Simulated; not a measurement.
## Molecular dynamics of C2H7B

Input file:

```yaml
crystal:
  periodic: [false, false, false]
  atoms:
    - { symbol: B, position_ang: [-0.068991, -0.102716, 0.045365] }
    - { symbol: C, position_ang: [-0.00376, 0.081898, 1.602457] }
    - { symbol: H, position_ang: [-0.978758, 0.12815, 2.100953] }
    - { symbol: H, position_ang: [0.60762, -0.69676, 2.080653] }
    - { symbol: H, position_ang: [0.5244, 1.028929, 1.813382] }
    - { symbol: H, position_ang: [0.961428, -0.330244, -0.535715] }
    - { symbol: C, position_ang: [-1.384643, -0.015758, -0.805446] }
    - { symbol: H, position_ang: [-1.630024, -1.034111, -1.157364] }
    - { symbol: H, position_ang: [-2.25748, 0.364535, -0.262188] }
    - { symbol: H, position_ang: [-1.244391, 0.576078, -1.721297] }
basis:
  gaussian: { orbitals: "6-31G" }
hamiltonian:
  xc: b3lyp
md:
  timestep: 0.5
  n_steps: 250
  ensemble: nvt_nose_hoover
  temperature: 300.0
  initial_velocities: maxwell_boltzmann
  seed: 907102
  nose_hoover: { tau: 20.0, chain_length: 3 }
  masses: [{ species: H, mass: 3.016 }]
```

Run as:

```bash
$ dft run input.yaml --threads 1 --pin off --max-ram 2048MiB --backend cpu --events-out ev --progress --plain --runs-dir out
```

It starts from a relaxed structure.

Output, in part (one step line in 5, the closing report, with atoms numbered from 0):

```
md step     0: t =     0.00 fs  T =   300.0 K  F+E_penalty+E_count = -2864.22986156 eV  E_kin = 0.310224 eV  conserved = -2863.91963756 eV  (22 SCF iters)
md step     5: t =     2.50 fs  T =   219.3 K  F+E_penalty+E_count = -2864.14564084 eV  E_kin = 0.226787 eV  conserved = -2863.91906271 eV  (22 SCF iters)
md step    10: t =     5.00 fs  T =   136.5 K  F+E_penalty+E_count = -2864.05803460 eV  E_kin = 0.141111 eV  conserved = -2863.91865452 eV  (19 SCF iters)
md step    15: t =     7.50 fs  T =   187.7 K  F+E_penalty+E_count = -2864.10727597 eV  E_kin = 0.194053 eV  conserved = -2863.91908321 eV  (22 SCF iters)
md step    20: t =    10.00 fs  T =   236.3 K  F+E_penalty+E_count = -2864.14909752 eV  E_kin = 0.244330 eV  conserved = -2863.91955935 eV  (22 SCF iters)
md step    25: t =    12.50 fs  T =   149.1 K  F+E_penalty+E_count = -2864.04812527 eV  E_kin = 0.154142 eV  conserved = -2863.91877653 eV  (22 SCF iters)
md step    30: t =    15.00 fs  T =   147.7 K  F+E_penalty+E_count = -2864.03749851 eV  E_kin = 0.152726 eV  conserved = -2863.91871334 eV  (19 SCF iters)
md step    35: t =    17.50 fs  T =   262.4 K  F+E_penalty+E_count = -2864.13841822 eV  E_kin = 0.271391 eV  conserved = -2863.91950159 eV  (22 SCF iters)
md step    40: t =    20.00 fs  T =   242.4 K  F+E_penalty+E_count = -2864.09168267 eV  E_kin = 0.250680 eV  conserved = -2863.91912781 eV  (22 SCF iters)
md step    45: t =    22.50 fs  T =   146.8 K  F+E_penalty+E_count = -2863.97268798 eV  E_kin = 0.151787 eV  conserved = -2863.91851135 eV  (20 SCF iters)
md step    50: t =    25.00 fs  T =   171.2 K  F+E_penalty+E_count = -2863.98188992 eV  E_kin = 0.177068 eV  conserved = -2863.91867840 eV  (24 SCF iters)
md step    55: t =    27.50 fs  T =   270.9 K  F+E_penalty+E_count = -2864.06088131 eV  E_kin = 0.280094 eV  conserved = -2863.91936941 eV  (22 SCF iters)
md step    60: t =    30.00 fs  T =   227.5 K  F+E_penalty+E_count = -2863.99044037 eV  E_kin = 0.235224 eV  conserved = -2863.91888153 eV  (22 SCF iters)
md step    65: t =    32.50 fs  T =   168.0 K  F+E_penalty+E_count = -2863.91330101 eV  E_kin = 0.173753 eV  conserved = -2863.91829153 eV  (23 SCF iters)
md step    70: t =    35.00 fs  T =   270.1 K  F+E_penalty+E_count = -2864.00457231 eV  E_kin = 0.279307 eV  conserved = -2863.91902497 eV  (22 SCF iters)
md step    75: t =    37.50 fs  T =   311.8 K  F+E_penalty+E_count = -2864.03082242 eV  E_kin = 0.322419 eV  conserved = -2863.91917698 eV  (22 SCF iters)
md step    80: t =    40.00 fs  T =   204.2 K  F+E_penalty+E_count = -2863.90753066 eV  E_kin = 0.211123 eV  conserved = -2863.91849297 eV  (24 SCF iters)
md step    85: t =    42.50 fs  T =   151.3 K  F+E_penalty+E_count = -2863.84560628 eV  E_kin = 0.156456 eV  conserved = -2863.91823397 eV  (23 SCF iters)
md step    90: t =    45.00 fs  T =   240.3 K  F+E_penalty+E_count = -2863.92911015 eV  E_kin = 0.248532 eV  conserved = -2863.91887657 eV  (22 SCF iters)
md step    95: t =    47.50 fs  T =   281.7 K  F+E_penalty+E_count = -2863.95897425 eV  E_kin = 0.291282 eV  conserved = -2863.91900986 eV  (22 SCF iters)
md step   100: t =    50.00 fs  T =   227.6 K  F+E_penalty+E_count = -2863.89092053 eV  E_kin = 0.235361 eV  conserved = -2863.91841790 eV  (22 SCF iters)
md step   105: t =    52.50 fs  T =   264.5 K  F+E_penalty+E_count = -2863.91787788 eV  E_kin = 0.273526 eV  conserved = -2863.91835131 eV  (22 SCF iters)
md step   110: t =    55.00 fs  T =   396.6 K  F+E_penalty+E_count = -2864.03969623 eV  E_kin = 0.410154 eV  conserved = -2863.91908068 eV  (22 SCF iters)
md step   115: t =    57.50 fs  T =   387.3 K  F+E_penalty+E_count = -2864.01518235 eV  E_kin = 0.400464 eV  conserved = -2863.91881210 eV  (22 SCF iters)
md step   120: t =    60.00 fs  T =   284.9 K  F+E_penalty+E_count = -2863.89990260 eV  E_kin = 0.294581 eV  conserved = -2863.91809120 eV  (22 SCF iters)
md step   125: t =    62.50 fs  T =   315.6 K  F+E_penalty+E_count = -2863.92446380 eV  E_kin = 0.326336 eV  conserved = -2863.91824032 eV  (22 SCF iters)
md step   130: t =    65.00 fs  T =   444.2 K  F+E_penalty+E_count = -2864.04952337 eV  E_kin = 0.459328 eV  conserved = -2863.91887122 eV  (22 SCF iters)
md step   135: t =    67.50 fs  T =   457.2 K  F+E_penalty+E_count = -2864.05919437 eV  E_kin = 0.472806 eV  conserved = -2863.91898020 eV  (22 SCF iters)
md step   140: t =    70.00 fs  T =   363.3 K  F+E_penalty+E_count = -2863.96384215 eV  E_kin = 0.375639 eV  conserved = -2863.91793058 eV  (22 SCF iters)
md step   145: t =    72.50 fs  T =   448.7 K  F+E_penalty+E_count = -2864.05950408 eV  E_kin = 0.464003 eV  conserved = -2863.91868236 eV  (22 SCF iters)
md step   150: t =    75.00 fs  T =   501.1 K  F+E_penalty+E_count = -2864.13082486 eV  E_kin = 0.518215 eV  conserved = -2863.91927642 eV  (22 SCF iters)
md step   155: t =    77.50 fs  T =   336.1 K  F+E_penalty+E_count = -2863.98243654 eV  E_kin = 0.347583 eV  conserved = -2863.91840110 eV  (22 SCF iters)
md step   160: t =    80.00 fs  T =   233.0 K  F+E_penalty+E_count = -2863.89198691 eV  E_kin = 0.240946 eV  conserved = -2863.91800639 eV  (22 SCF iters)
md step   165: t =    82.50 fs  T =   321.9 K  F+E_penalty+E_count = -2864.00020399 eV  E_kin = 0.332826 eV  conserved = -2863.91870111 eV  (22 SCF iters)
md step   170: t =    85.00 fs  T =   368.4 K  F+E_penalty+E_count = -2864.07161199 eV  E_kin = 0.380969 eV  conserved = -2863.91939832 eV  (22 SCF iters)
md step   175: t =    87.50 fs  T =   227.3 K  F+E_penalty+E_count = -2863.94545131 eV  E_kin = 0.235032 eV  conserved = -2863.91829550 eV  (22 SCF iters)
md step   180: t =    90.00 fs  T =   234.2 K  F+E_penalty+E_count = -2863.96591021 eV  E_kin = 0.242130 eV  conserved = -2863.91839369 eV  (22 SCF iters)
md step   185: t =    92.50 fs  T =   351.8 K  F+E_penalty+E_count = -2864.10615535 eV  E_kin = 0.363785 eV  conserved = -2863.91948454 eV  (22 SCF iters)
md step   190: t =    95.00 fs  T =   264.6 K  F+E_penalty+E_count = -2864.03536840 eV  E_kin = 0.273594 eV  conserved = -2863.91896028 eV  (22 SCF iters)
md step   195: t =    97.50 fs  T =   132.6 K  F+E_penalty+E_count = -2863.90905786 eV  E_kin = 0.137077 eV  conserved = -2863.91826383 eV  (20 SCF iters)
md step   200: t =   100.00 fs  T =   178.8 K  F+E_penalty+E_count = -2863.96292207 eV  E_kin = 0.184898 eV  conserved = -2863.91866375 eV  (24 SCF iters)
md step   205: t =   102.50 fs  T =   269.4 K  F+E_penalty+E_count = -2864.06375106 eV  E_kin = 0.278551 eV  conserved = -2863.91943624 eV  (22 SCF iters)
md step   210: t =   105.00 fs  T =   190.8 K  F+E_penalty+E_count = -2863.98751145 eV  E_kin = 0.197254 eV  conserved = -2863.91889929 eV  (22 SCF iters)
md step   215: t =   107.50 fs  T =   127.0 K  F+E_penalty+E_count = -2863.92280102 eV  E_kin = 0.131341 eV  conserved = -2863.91832239 eV  (19 SCF iters)
md step   220: t =   110.00 fs  T =   241.5 K  F+E_penalty+E_count = -2864.04116327 eV  E_kin = 0.249764 eV  conserved = -2863.91927311 eV  (22 SCF iters)
md step   225: t =   112.50 fs  T =   258.8 K  F+E_penalty+E_count = -2864.05562211 eV  E_kin = 0.267660 eV  conserved = -2863.91931481 eV  (22 SCF iters)
md step   230: t =   115.00 fs  T =   135.8 K  F+E_penalty+E_count = -2863.92368385 eV  E_kin = 0.140470 eV  conserved = -2863.91844158 eV  (23 SCF iters)
md step   235: t =   117.50 fs  T =   132.9 K  F+E_penalty+E_count = -2863.91584074 eV  E_kin = 0.137392 eV  conserved = -2863.91844561 eV  (20 SCF iters)
md step   240: t =   120.00 fs  T =   262.0 K  F+E_penalty+E_count = -2864.03725731 eV  E_kin = 0.270942 eV  conserved = -2863.91917467 eV  (22 SCF iters)
md step   245: t =   122.50 fs  T =   294.0 K  F+E_penalty+E_count = -2864.04658117 eV  E_kin = 0.304064 eV  conserved = -2863.91920217 eV  (22 SCF iters)
md step   250: t =   125.00 fs  T =   215.8 K  F+E_penalty+E_count = -2863.94035546 eV  E_kin = 0.223197 eV  conserved = -2863.91818753 eV  (22 SCF iters)
Total energy: -2863.94053352 eV, -105.2478733581 hartree
Atom 0 at     0.017373     0.035311    -0.014194 Å, force    -0.458598     0.032007     0.279076 eV/Å
Atom 1 at    -0.036589     0.138031     1.556731 Å, force     0.326096     1.708705    -1.262704 eV/Å
Atom 2 at    -0.647358     1.013613     1.879359 Å, force     0.293734    -0.376914    -0.121972 eV/Å
Atom 3 at    -0.528287    -0.720706     1.890345 Å, force    -1.109299    -1.676988     0.892527 eV/Å
Atom 4 at     0.929223     0.176396     1.998401 Å, force     0.955785     0.247344     0.708400 eV/Å
Atom 5 at     1.055597     0.115862    -0.606144 Å, force    -0.013117     0.002460    -0.140979 eV/Å
Atom 6 at    -1.369628    -0.176611    -0.730092 Å, force     1.850490     0.094097     0.574631 eV/Å
Atom 7 at    -1.364200    -0.939062    -1.454684 Å, force     0.139232    -1.349670    -1.187653 eV/Å
Atom 8 at    -2.112175    -0.389070    -0.018266 Å, force    -1.416841    -0.135729     0.968445 eV/Å
Atom 9 at    -1.588610     0.701864    -1.275104 Å, force    -0.567483     1.454686    -0.709770 eV/Å
Dipole moment:    -0.102149    -0.003425     0.026902 e Å
```

The run went to its last step. The conserved energy stayed within 0.18 meV per atom of its start (net change 0.14 meV per atom), so the integration is sound. A run of 0.12 ps of so small a system gives no equilibrium averages. Limits of this set-up: no polarisation functions.

The same pairs are bonded in the first frame and the last. Pairs count as bonded within 1.25 times the sum of covalent radii (0.12 Å more for H–H).

Last frame:

```xyz
10
Properties=species:S:1:pos:R:3
B 0.017 0.035 -0.014
C -0.037 0.138 1.557
H -0.647 1.014 1.879
H -0.528 -0.721 1.890
H 0.929 0.176 1.998
H 1.056 0.116 -0.606
C -1.370 -0.177 -0.730
H -1.364 -0.939 -1.455
H -2.112 -0.389 -0.018
H -1.589 0.702 -1.275
```

The run took 6 min on 1 thread of Arm Neoverse V1 (shared host), peak memory 0.091 GiB.
